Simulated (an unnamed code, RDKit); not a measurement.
Species: HOCl, net charge 0, singlet state. SMILES: ClO

Atoms: O1, H2, Cl3. Bonds: O1-H2, O1-Cl3.

Optimised bond lengths (Å) and angles (degrees) at several levels: MMFF94 with RDKit; UFF with RDKit; MP2/def2-TZVP with the unnamed code.

```json
[
 {"coordinate": "O1-H2", "MMFF94": "0.972", "UFF": "0.990", "MP2/def2-TZVP": "0.971"},
 {"coordinate": "O1-Cl3", "MMFF94": "1.681", "UFF": "1.702", "MP2/def2-TZVP": "1.690"},
 {"coordinate": "H2-O1-Cl3", "MMFF94": "110.4", "UFF": "104.5", "MP2/def2-TZVP": "102.5"}
]
```
